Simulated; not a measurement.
## HB–C–Si, singlet: reading a ladder of total energies

Geometry: a point of a stretch scan, not a stationary point.

| atom | x (Å) | y (Å) | z (Å) |
| --- | --- | --- | --- |
| B | 0.0000 | -0.2285 | 1.5305 |
| Si | 0.0000 | -0.1505 | -0.9291 |
| C | 0.0000 | 0.6979 | 0.5267 |
| H | 0.0000 | -1.6713 | 3.1966 |

Basis cc-pVDZ. Only valence electrons are correlated (noble-gas cores frozen), which leaves 12 electrons in 44 orbitals. R marks a restricted (for open shells ROHF) determinant.

Full CI isn't at hand for all of this; RCCSDTQ serves as the reference, and is uncertain by the last step of the cluster series or more.

RHF is unstable: UHF (⟨S²⟩ = 0.73) lies 0.73 eV below the lowest RHF solution. Higher spins weren't run at this geometry and may lie near or lower.

RCCSD has a T1 diagnostic of 0.024 and a largest doubles amplitude of 0.21.

Runs differ by some tens of microhartree through their thresholds, so steps under 0.03 kcal/mol mean nothing.

```
    level  total energy (hartree)
      RHF             -351.808383
     RMP2             -352.106221
    RCCSD             -352.139313
 RCCSD(T)             -352.160934
   RCCSDT             -352.161664
RCCSDT(Q)             -352.163812
  RCCSDTQ             -352.163609
```

Q: What is the correlation energy at RCCSDTQ, and what share of it do RMP2 and RCCSD recover?

A: E(corr) = -352.163609 − (-351.808383) = -0.355226 hartree = -9.666 eV. RMP2: -0.297838 / -0.355226 = 83.84 %. RCCSD: -0.330930 / -0.355226 = 93.16 %.

Q: By how many kcal/mol does RCCSD(T) miss RCCSDTQ (1 hartree = 627.509 kcal/mol), and which steps make up the rest?

A: -352.160934 − (-352.163609) = 0.002675 hartree = 1.68 kcal/mol. Steps: RCCSDT − RCCSD(T) = -0.46, RCCSDT(Q) − RCCSDT = -1.35, RCCSDTQ − RCCSDT(Q) = 0.13 kcal/mol. With more than one leading determinant such errors change with state and geometry, and needn't cancel in differences.

Run times: 19 timed runs behind this (inputs of 4 atoms) took 0.94 to 33 s of wall time each (median 3.4 s), on 1 to 2 threads of AMD EPYC 7R13, plus one NVIDIA H100 GPU for 3 of the runs. Among them: CCSD(T)/cc-pVDZ (2 runs), 1.6 to 14 s each on one thread; CCSDT(Q)/cc-pVDZ (2 runs), 12 to 21 s each on 1 to 2 threads, plus one NVIDIA H100 GPU for one of the runs; CCSDTQ/cc-pVDZ, 33 s on one NVIDIA H100 GPU, with 2 threads. The times give a sense of scale, and aren't a controlled comparison. The hosts and some GPUs were shared, so the times are rough. The program was a development build.
